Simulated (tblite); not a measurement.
CH$_{4}$, triplet, at the geometry of the source list (a higher spin typed on purpose: for a closed-shell molecule this is an excited state); GFN1-xTB (tblite).

tblite was given this input:
```
$ tblite run mol.xyz --method gfn1 --charge 0 --spin 2 --efield 0,0,0.1 --json tblite.json --no-restart

# file mol.xyz
5

C     -0.00000000    -0.00000000     0.00000000
H     -0.70640000    -0.28200000    -0.76870000
H      0.11510000     1.07520000     0.00700000
H     -0.36470000    -0.32970000     0.96310000
H      0.95600000    -0.46350000    -0.20140000
```

Q: Write the output that tblite gives for this input, abridged.

A: 
```
xTB calculator
 | screened Coulomb repulsion
 | Coulomb electrostatics
 |  * isotropic Klopman-Ohno-Mataga-Nishimoto electrostatics
 |  * onsite third-order electrostatics
 | DFT-D3(BJ) dispersion correction
 | Interactions (1)
 | [1] electric field

halogen bonding energy    0.0000000000000E+00 Eh
repulsion energy          7.0881475465609E-02 Eh
dispersion energy        -4.5473440619699E-04 Eh
interaction energy        0.0000000000000E+00 Eh
number of electrons       8.0000000000000E+00 e
integral cutoff           1.9731147476801E+01 bohr

------------------------------------------------------------
  cycle        total energy    energy error   density error
------------------------------------------------------------
      1     -3.901026389361  -3.9714531E+00   2.5119425E-01
      2     -3.899371192467   1.6551969E-03   1.6061739E-01
      3     -3.880418713525   1.8952479E-02   1.0833591E-01
      4     -3.901750588050  -2.1331875E-02   3.9675438E-02
      5     -3.904640781693  -2.8901936E-03   1.7168082E-02
      6     -3.904875432465  -2.3465077E-04   1.4391778E-02
      7     -3.905182451927  -3.0701946E-04   7.4049921E-03
      8     -3.905228534677  -4.6082749E-05   5.5232602E-03
      9     -3.905301098318  -7.2563641E-05   5.2153176E-04
     10     -3.905301156604  -5.8286858E-08   4.6158647E-04
     11     -3.905301248875  -9.2270904E-08   1.7900963E-04
     12     -3.905301306410  -5.7534400E-08   5.9356633E-05
     13     -3.905301314077  -7.6674014E-09   5.0846349E-06
------------------------------------------------------------

electronic energy        -3.9757280551366E+00 Eh
total energy             -3.9053013140772E+00 Eh

Post processing:
 | Mayer-Wiberg bond orders

[Info] JSON dump of results written to 'tblite.json'
```
